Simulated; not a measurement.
# Worked energetics: Si(100)-2x1:H with one OH

Si(100)-2x1:H with one OH, 5 layers, surface cell 7.7 x 15.3 Å, 2x1x1 k points. The numbers are results of PBE-D3(BJ) (plane waves to 420 eV, PAW), not measurements. The slab states were run without spin polarisation. Energies are electronic; tops by NEB or saddle search, between relaxed ends that need not be the lowest states, on an unconverged cell and mesh. The saddle order is not shown.

Elementary step: ZrCl4 exchanges a ligand with a surface O-H group and HCl forms.

Total energies of the cell in eV (only differences have meaning):

```json
[
 {"state": "slab before ZrCl4 arrives", "energy (eV)": "-26387.059"},
 {"state": "free ZrCl4 in a box", "energy (eV)": "-8510.836"},
 {"state": "start", "energy (eV)": "-34898.875"},
 {"state": "top of the barrier", "energy (eV)": "-34898.327"},
 {"state": "end", "energy (eV)": "-34898.448"}
]
```

Q: Work out the barrier, the reaction energy, the back barrier, the adsorption energy, whether reaction or desorption wins, the rate at 523 K and the temperature at which it reaches one per second, for an assumed prefactor of 1e13 per second.

A: Barrier = -34898.327 - (-34898.875) = 0.55 eV. Reaction energy = -34898.448 - (-34898.875) = +0.43 eV. Back barrier = -34898.327 - (-34898.448) = 0.12 eV.
Adsorption energy = -34898.875 - (-26387.059) - (-8510.836) = -0.98 eV. Against the free ZrCl4 and the slab the top lies at adsorption energy + barrier = -0.43 eV, below the separated reactants, so on energy alone an adsorbed molecule reacts more readily than it leaves.
With equal prefactors, reaction over desorption at 523 K = exp((0.98 - 0.55) / 0.0451) = about 10^4.1; desorption usually has the larger prefactor, which lowers this ratio.
With an assumed prefactor of 1e13 per second, the rate at 523 K (kT = 0.0451 eV) is 1e13 x exp(-0.55 / 0.0451) = about 10^7.7 per second, and it reaches one per second at T = 0.55 / (8.617e-5 x ln 1e13) = about 210 K. A hydrogen atom moves in this step, so zero-point energy and tunnelling, left out here, usually make it faster, above all at low temperature.
